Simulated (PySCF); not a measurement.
**Static response to an electric field**

Species: 3-methyl-1,2-butadiene, C5H8.
Geometry (GFN2-xTB, Å), atoms numbered from 1 in this order:
```
atom  x, y, z in Å
C1     2.3240    0.4274    0.4005
C2     1.0689    0.1934    0.1817
C3    -0.1917   -0.0367   -0.0354
C4    -1.0655    0.9360   -0.7791
C5    -0.8701   -1.2919    0.4412
H6     2.6613    0.9428    1.2873
H7     3.0926    0.1181   -0.2917
H8    -0.5004    1.8124   -1.0852
H9    -1.8930    1.2538   -0.1448
H10   -1.4838    0.4594   -1.6655
H11   -1.6916   -1.0393    1.1118
H12   -0.1719   -1.9370    0.9685
H13   -1.2831   -1.8380   -0.4071
```

Level: PBE0/def2-SVPD (PySCF), static field, nuclei fixed, core orbitals frozen in the response. The polarisability tensor in these axes (au):

```
x   90.45  7.46  7.84
y    7.46 54.68 -2.11
z    7.84 -2.11 50.05
```

What are the eigenvalues, a third of the trace, and Δα (Δα² = ½Σ(αi − αj)² over the three pairs)?

Principal values 46.83, 55.16 and 93.18 au; mean 65.06 au = 9.64 Å³ = 10.73 × 10⁻⁴⁰ C²·m²/J; Δα = 42.79 au (66 % of the mean).

What is the dipole moment, and where does it point?

(-0.58, -0.10, -0.10) D, 0.60 D in size, pointing from the negative to the positive side. Measured along this direction, the outermost atoms are H7 and H6 at the negative end and H9, H11, H10 and H13 at the positive end.

What depolarisation ratio follows for Rayleigh scattering of linearly polarised light, taking the static tensor?

ρ = 3Δα²/(45ᾱ² + 4Δα²) = 5493.6/(190457 + 7324.7) = 0.0278.

Find the Langevin capture rate constant for H3O+ (19.018 u) meeting this molecule (68.063 u), k = 2.342 × 10⁻⁹ cm³/s × √(α in Å³ / reduced mass in u).

The reduced mass is 14.86 u, so k = 1.89 × 10⁻⁹ cm³/s. The formula leaves out the permanent dipole, which adds to the capture rate.

What would n − 1 = 2πNα be for an ideal gas of these molecules at 273.15 K and 1 atm, electronic part alone?

N = p/kT = 2.6868 × 10¹⁹ cm⁻³, so n − 1 = 2π × N × 9.64 × 10⁻²⁴ cm³ = 1627 × 10⁻⁶ at long wavelengths.

Geometry: GFN2-xTB; no solvent, vibrations or thermal averaging.

The TDDFT PBE0/def2-SVPD run behind this (13 atoms in its input) took 20 s of wall time on one thread (processor not recorded).
